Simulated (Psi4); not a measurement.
# HOF (hypofluorous acid): wB97X-D/def2-QZVPP (sweep point 6)

What is the vertical ionisation energy of HOF (hypofluorous acid) at wB97X-D/def2-QZVPP (sweep point 6)? 

Program for the calculation: Psi4 1.11.

## Step 1: Starting point

HOF has 3 atoms, charge 0, and is taken as a singlet. SMILES: `OF`. The coordinates come from a GFN2-xTB relaxation.

Bond lengths: O1–F2 1.386 Å, O1–H3 0.971 Å. Angles: F2–O1–H3 102.3°.

## Step 2: The energy at wB97X-D/def2-QZVPP (sweep point 6)

File job.inp:

```
memory 1600 MB

molecule molecule1 {
  0 1
  O      0.414430    -0.197140     0.208800
  F     -0.212000     1.020440    -0.004820
  H     -0.202430    -0.823300    -0.203980
  symmetry c1
}

set {
  puream               true
  scf_type             pk
  dft_radial_points    99
  dft_spherical_points 590
}

e_tot = energy("wb97x-d/def2-QZVPP")
```

On the command line:

```bash
$ psi4 -i job.inp -o job.out -n 1
```

job.out:

```text
[...]
  Running in c1 symmetry.
[...]
  Nuclear repulsion =   34.420598141556617
[...]
  Multiplicity = 1
[...]
  Nalpha       = 9
  Nbeta        = 9
[...]
    Number of basis functions: 144
[...]
   @RKS iter   1:  -175.52532278849557   -4.32802e-01   2.61061e-03 DIIS/ADIIS
[...]
   @RKS iter   8:  -175.57324125442631   -4.86471e-08   3.46126e-07 DIIS
[...]
    Orbital Energies [Eh]
    ---------------------
    Doubly Occupied:
       1A    -24.856065     2A    -19.361579     3A     -1.375542
       4A     -1.074406     5A     -0.676007     6A     -0.598484
       7A     -0.578870     8A     -0.475171     9A     -0.408160
[...]
  @RKS Final Energy:  -175.57324125442631
   => Energetics <=
    Nuclear Repulsion Energy =             34.4205981415566171
    One-Electron Energy =                -311.8617025100653564
    Two-Electron Energy =                 115.5022737993566864
    DFT Exchange-Correlation Energy =     -13.6343669710892321
    Empirical Dispersion Energy =          -0.0000437141850377
    VV10 Nonlocal Energy =                  0.0000000000000000
    Total Energy =                       -175.5732412544263070
[...]
 Multipole Moments:
 ------------------------------------------------------------------------------------
     Multipole            Electronic (a.u.)      Nuclear  (a.u.)        Total (a.u.)
 ------------------------------------------------------------------------------------
 L = 1.  Multiply by 2.5417464519 to convert [e a0] to [Debye]
 Dipole X            :         -0.3493079           -0.0795225           -0.4288304
 Dipole Y            :          1.1074954           -1.7430680           -0.6355726
 Dipole Z            :          0.0000000            0.0000000            0.0000000
 Magnitude           :                                                    0.7667125
[...]
```

It took 32 s on 1 thread of Intel Xeon Platinum 8488C (Sapphire Rapids), shared host; peak memory 1.1 GiB.

## Step 3: The doublet cation at the same level

File fho.in:

```
memory 1.6 GB

molecule mol {
  1 2
  O      0.414430    -0.197140     0.208800
  F     -0.212000     1.020440    -0.004820
  H     -0.202430    -0.823300    -0.203980
  symmetry c1
}

set reference uks
set puream true
set scf_type pk
set dft_radial_points 99
set dft_spherical_points 590
set maxiter 150

energy_value, wavefunction = energy("wb97x-d/def2-QZVPP", return_wfn=True)
```

On the command line:

```bash
$ psi4 -i fho.in -o fho.out -n 1
```

fho.out:

```text
[...]
  Running in c1 symmetry.
[...]
  Nuclear repulsion =   34.420598141556617
[...]
  Multiplicity = 2
[...]
  Nalpha       = 9
  Nbeta        = 8
[...]
    Number of basis functions: 144
[...]
   @UKS iter   1:  -175.05011100703175    4.24096e-02   2.50412e-03 ADIIS/DIIS
[...]
   @UKS iter  10:  -175.10542018651901   -2.11001e-07   9.36149e-07 DIIS
[...]
   @S^2 Observed:                7.543005952E-01
[...]
    Orbital Energies [Eh]
    ---------------------
    Alpha Occupied:
       1A    -25.314987     2A    -19.881223     3A     -1.817607
       4A     -1.534198     5A     -1.105901     6A     -1.040310
       7A     -1.027576     8A     -0.896457     9A     -0.894301
    Alpha Virtual:
      10A     -0.382740    11A     -0.183107    12A      0.038241
      13A      0.053528    14A      0.057473    15A      0.080834
      16A      0.181920    17A      0.213547    18A      0.215804
      19A      0.300448    20A      0.352426    21A      0.390109
      22A      0.608066    23A      0.702549    24A      0.714248
      25A      0.730265    26A      0.918257    27A      0.922886
[...]
  @UKS Final Energy:  -175.10542018651901
   => Energetics <=
    Nuclear Repulsion Energy =             34.4205981415566171
    One-Electron Energy =                -304.0265744114886957
    Two-Electron Energy =                 107.8676674694520727
    DFT Exchange-Correlation Energy =     -13.3670676718539898
    Empirical Dispersion Energy =          -0.0000437141850377
    VV10 Nonlocal Energy =                  0.0000000000000000
    Total Energy =                       -175.1054201865190123
[...]
 Multipole Moments:
 ------------------------------------------------------------------------------------
     Multipole            Electronic (a.u.)      Nuclear  (a.u.)        Total (a.u.)
 ------------------------------------------------------------------------------------
 L = 1.  Multiply by 2.5417464519 to convert [e a0] to [Debye]
 Dipole X            :         -0.2400387           -0.0795225           -0.3195612
 Dipole Y            :          0.5893423           -1.7430680           -1.1537257
 Dipole Z            :          0.0000000            0.0000000            0.0000000
 Magnitude           :                                                    1.1971643
[...]
```

It took 46 s on 1 thread of Intel Xeon Platinum 8488C (Sapphire Rapids), shared host; peak memory 1.1 GiB.

## Step 4: What came out

At wB97X-D/def2-QZVPP (sweep point 6):

| quantity | value |
| --- | --- |
| singlet HOF: total energy | -175.57324 Eh |
| singlet HOF: dipole moment | 1.95 D |
| singlet HOF: HOMO energy | -11.11 eV |
| singlet HOF: LUMO energy | 1.26 eV |
| singlet HOF: HOMO–LUMO gap | 12.36 eV |
| singlet HOF: dispersion energy | -0.11 kJ/mol |
| doublet cation: total energy | -175.10542 Eh |
| doublet cation: HOMO energy (highest over α and β) | -23.97 eV |
| doublet cation: LUMO energy (lowest over α and β) | -14.39 eV |
| doublet cation: dispersion energy | -0.11 kJ/mol |
| doublet cation: ⟨S²⟩ | 0.754 |
| vertical ionisation energy (to the doublet cation) | 12.730 eV |

In words: Removing an electron at fixed nuclei costs 12.73 eV (294 kcal/mol). The negative HOMO energy of the first species, 11.11 eV, lies 1.62 eV below that difference.
